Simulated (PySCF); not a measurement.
**One shape, several levels: C3H2O3 (vinylene carbonate)**

Aim: a comparison of 6 runs (HF/3-21G, HF/def2-SVP, B3LYP/6-31G*, PBE0/def2-SVP, PBE0/pcseg-1) of C3H2O3 (vinylene carbonate). 

Program for the calculation: PySCF 2.14.0.

### 1 Starting point

The species is C3H2O3 (8 atoms), meant as a singlet with charge 0. As SMILES, `O=c1occo1`. The shape is that of a PBE0-D4/def2-TZVP optimisation.

Bond lengths: O1–C2 1.183 Å, C2–O3 1.360 Å, O3–C4 1.372 Å, C4–C5 1.324 Å, C2–O6 1.360 Å, C5–O6 1.372 Å, C4–H7 1.075 Å, C5–H8 1.075 Å. Some angles: O1–C2–O3 126.1°, O1–C2–O6 126.1°, O3–C2–O6 107.9°, C2–O3–C4 107.5°, O3–C4–C5 108.6°, C4–C5–O6 108.6°, C2–O6–C5 107.5°, O3–C4–H7 117.8°, C5–C4–H7 133.5°, C4–C5–H8 133.5°.

### 2 Energy and forces at HF/3-21G (run 1)

input.py reads:

```python
# O=c1occo1
from pyscf import gto, scf

system = gto.M(
    atom=[
    ('O', (-0.926590, -0.356380, 2.272850)),
    ('C', (-0.484680, -0.186450, 1.188930)),
    ('O', (-0.945040, -0.749090, 0.039280)),
    ('C', (-0.157100, -0.292550, -0.986290)),
    ('C', (0.757190, 0.523330, -0.485620)),
    ('O', (0.573900, 0.606370, 0.871060)),
    ('H', (-0.377540, -0.637090, -1.980570)),
    ('H', (1.559880, 1.091840, -0.919630)),
],
    basis='3-21g',
    spin=0,
    verbose=4,
    max_memory=1860,
)

mf = scf.RHF(system)
mf.conv_tol = 1e-10
mf.kernel()
if not mf.converged:
    mf = mf.newton().run(mf.mo_coeff, mf.mo_occ)

etot = mf.e_tot
print('Final energy', etot)
grad = mf.nuc_grad_method().kernel()
dip = mf.dip_moment()
pop, q = mf.mulliken_pop()
```

Run with:

```sh
$ OMP_NUM_THREADS=1 python input.py
```

Log:

```text
PySCF version 2.14.0

[... 66 lines left out ...]
converged SCF energy = -337.428637890238
Final energy -337.4286378902378
[... 11 lines left out ...]
Dipole moment(X, Y, Z, Debye):  2.03000,  0.78061, -4.97921
[... 28 lines left out ...]
pop of  3 C 1s            1.98694
pop of  3 C 2s            0.40831
pop of  3 C 3s            0.76511
pop of  3 C 2px           0.51661
pop of  3 C 2py           0.52061
pop of  3 C 2pz           0.54787
pop of  3 C 3px           0.34048
pop of  3 C 3py           0.46556
pop of  3 C 3pz           0.37899
pop of  4 C 1s            1.98694
pop of  4 C 2s            0.40831
pop of  4 C 3s            0.76511
pop of  4 C 2px           0.58394
pop of  4 C 2py           0.54371
pop of  4 C 2pz           0.45745
pop of  4 C 3px           0.51307
pop of  4 C 3py           0.52479
pop of  4 C 3pz           0.14716
pop of  5 O 1s            1.98688
pop of  5 O 2s            0.41122
pop of  5 O 3s            1.55665
pop of  5 O 2px           0.70499
pop of  5 O 2py           0.75627
pop of  5 O 2pz           0.64627
pop of  5 O 3px           0.87859
pop of  5 O 3py           0.94119
pop of  5 O 3pz           0.80332
pop of  6 H 1s            0.46628
pop of  6 H 2s            0.22651
pop of  7 H 1s            0.46628
pop of  7 H 2s            0.22651
 ** Mulliken atomic charges  **
charge of    0O =     -0.59007
charge of    1C =      1.20736
charge of    2O =     -0.68538
charge of    3C =      0.06952
charge of    4C =      0.06952
charge of    5O =     -0.68537
charge of    6H =      0.30721
charge of    7H =      0.30721
```

Wall time 2.3 s (1 thread of Intel Xeon at 2.70GHz, shared host); peak memory 0.13 GiB.

### 3 Energy and forces at HF/def2-SVP (run 2)

calc.py reads:

```python
from pyscf import gto, scf

mol = gto.M(
    atom=[
    ('O', (-0.926590, -0.356380, 2.272850)),
    ('C', (-0.484680, -0.186450, 1.188930)),
    ('O', (-0.945040, -0.749090, 0.039280)),
    ('C', (-0.157100, -0.292550, -0.986290)),
    ('C', (0.757190, 0.523330, -0.485620)),
    ('O', (0.573900, 0.606370, 0.871060)),
    ('H', (-0.377540, -0.637090, -1.980570)),
    ('H', (1.559880, 1.091840, -0.919630)),
],
    max_memory=1860,
    verbose=3,
    charge=0,
    basis='def2-svp',
)

mf = scf.RHF(mol)
mf.conv_tol = 1e-10
mf.kernel()
if not mf.converged:
    mf = mf.newton().run(mf.mo_coeff, mf.mo_occ)

e_final = mf.e_tot
print(f'total energy: {e_final:.8f} hartree')
grad = mf.nuc_grad_method().kernel()
mf.analyze()
```

Run with:

```sh
$ OMP_NUM_THREADS=1 python calc.py
```

Log:

```text
converged SCF energy = -339.072510457906
[... 15 lines left out ...]
MO #6   energy= -11.3349225903036  occ= 2
[... 7 lines left out ...]
MO #14  energy= -0.735761930581897 occ= 2
[... 7 lines left out ...]
MO #22  energy= -0.3788707933763   occ= 2
[... 7 lines left out ...]
MO #30  energy= 0.455444175689117  occ= 0
[... 7 lines left out ...]
MO #38  energy= 0.703425549285215  occ= 0
[... 7 lines left out ...]
MO #46  energy= 1.15068672509998   occ= 0
[... 7 lines left out ...]
MO #54  energy= 1.43874260280437   occ= 0
[... 7 lines left out ...]
MO #62  energy= 1.83391565056864   occ= 0
[... 7 lines left out ...]
MO #70  energy= 2.22256534292053   occ= 0
[... 7 lines left out ...]
MO #78  energy= 2.97564172189097   occ= 0
[... 7 lines left out ...]
MO #86  energy= 3.43664450551057   occ= 0
[... 7 lines left out ...]
MO #94  energy= 4.16688659204741   occ= 0
[... 9 lines left out ...]
Dipole moment(X, Y, Z, Debye):  1.96050,  0.75390, -4.80876
```

Wall time 11 s (1 thread of Intel Xeon at 2.70GHz, shared host); peak memory 0.19 GiB.

Runs 3 to 5 aren't shown in full; the table further down has their settings and results.

### 4 Energy and forces at PBE0/pcseg-1 (run 6)

start.xyz reads:

```xyz
8

O     -0.926590    -0.356380     2.272850
C     -0.484680    -0.186450     1.188930
O     -0.945040    -0.749090     0.039280
C     -0.157100    -0.292550    -0.986290
C      0.757190     0.523330    -0.485620
O      0.573900     0.606370     0.871060
H     -0.377540    -0.637090    -1.980570
H      1.559880     1.091840    -0.919630
```

job.py reads:

```python
# O=c1occo1
from pyscf import gto, dft

system = gto.M(
    atom='start.xyz',
    verbose=4,
    basis='pcseg-1',
    max_memory=1860,
    spin=0,
)

mf = dft.RKS(system, xc='pbe0')
mf.grids.level = 5
mf.conv_tol = 1e-10
mf.kernel()
if not mf.converged:
    mf = mf.newton().run(mf.mo_coeff, mf.mo_occ)

e_final = mf.e_tot
print('Final energy', e_final)
grad = mf.nuc_grad_method().kernel()
mf.analyze()
```

Run with:

```sh
$ OMP_NUM_THREADS=1 python job.py
```

Log:

```text
PySCF version 2.14.0

[... 92 lines left out ...]
Total Energy =                        -340.736008653267902
[... 10 lines left out ...]
MO #4   energy= -10.4154601773198  occ= 2
[... 8 lines left out ...]
MO #13  energy= -0.588754078093355 occ= 2
[... 8 lines left out ...]
MO #22  energy= -0.278566157037009 occ= 2
[... 8 lines left out ...]
MO #31  energy= 0.306884647621218  occ= 0
[... 8 lines left out ...]
MO #40  energy= 0.508770434850534  occ= 0
[... 8 lines left out ...]
MO #49  energy= 0.884543973728959  occ= 0
[... 8 lines left out ...]
MO #58  energy= 1.43272545955979   occ= 0
[... 8 lines left out ...]
MO #67  energy= 1.89100707482721   occ= 0
[... 8 lines left out ...]
MO #76  energy= 2.32600896481278   occ= 0
[... 8 lines left out ...]
MO #85  energy= 2.76348400506558   occ= 0
[... 8 lines left out ...]
MO #94  energy= 3.68798688751848   occ= 0
[... 66 lines left out ...]
pop of  4 C 3pz           0.01273
pop of  4 C 3dxy          0.00191
pop of  4 C 3dyz          0.00208
pop of  4 C 3dz^2         0.00321
pop of  4 C 3dxz          0.00243
pop of  4 C 3dx2-y2       0.00119
pop of  5 O 1s            1.99995
pop of  5 O 2s            1.61404
pop of  5 O 3s            0.00303
pop of  5 O 2px           1.56521
pop of  5 O 2py           1.66576
pop of  5 O 2pz           1.42901
pop of  5 O 3px           0.00340
pop of  5 O 3py           0.00298
pop of  5 O 3pz           0.00455
pop of  5 O 3dxy          0.00276
pop of  5 O 3dyz          0.00153
pop of  5 O 3dz^2         0.00305
pop of  5 O 3dxz          0.00133
pop of  5 O 3dx2-y2       0.00163
pop of  6 H 1s            0.83200
pop of  6 H 2s            0.01564
pop of  6 H 2px           0.00025
pop of  6 H 2py           0.00037
pop of  6 H 2pz           0.00133
pop of  7 H 1s            0.83200
pop of  7 H 2s            0.01564
pop of  7 H 2px           0.00098
pop of  7 H 2py           0.00062
pop of  7 H 2pz           0.00035
 ** Mulliken atomic charges  **
charge of    0O =     -0.42292
charge of    1C =      0.64381
charge of    2O =     -0.29822
charge of    3C =      0.03737
charge of    4C =      0.03737
charge of    5O =     -0.29823
charge of    6H =      0.15041
charge of    7H =      0.15041
Dipole moment(X, Y, Z, Debye):  1.79711,  0.69111, -4.40807
```

It took 72 s on 1 thread of Intel Xeon at 2.70GHz, shared host; peak memory 0.93 GiB.

### 5 All runs side by side

```
run                               level  integration grid  Cartesian functions  energy (Eh)  dipole moment (D)  HOMO energy (eV)  LUMO energy (eV)  wall time
  1                            HF/3-21G                 –                   no  -337.428638               5.43            -10.22              4.22      2.3 s
  2                         HF/def2-SVP                 –                   no  -339.072510               5.25            -10.31              4.00       11 s
  3  B3LYP/6-31G* (spherical functions)                 5                   no  -341.160700               4.57             -6.90              0.11       39 s
  4  B3LYP/6-31G* (Cartesian functions)                 5                  yes  -341.166469               4.58             -6.91              0.11       36 s
  5                       PBE0/def2-SVP                 5                   no  -340.553695               4.60             -7.42              0.01       39 s
  6                        PBE0/pcseg-1                 5                   no  -340.736009               4.81             -7.58             -0.19       72 s
```

### 6 Summary of results

| quantity | value |
| --- | --- |
| run 6: total energy | -340.73601 Eh |
| run 6: dipole moment | 4.81 D |
| run 6: HOMO energy | -7.58 eV |
| run 6: LUMO energy | -0.19 eV |
| run 6: HOMO–LUMO gap | 7.39 eV |
| run 6: largest force on an atom | 0.309 eV/Å |

In words: The dipole moment (its size) runs from 4.57 D (B3LYP/6-31G*) to 5.43 D (HF/3-21G). The two ends differ in method and basis. The HOMO–LUMO gap runs from 7.02 eV (B3LYP/6-31G*) to 14.44 eV (HF/3-21G). Totals of different functionals can't be ranked against each other. All runs together took 3.3 min, the longest 72 s.
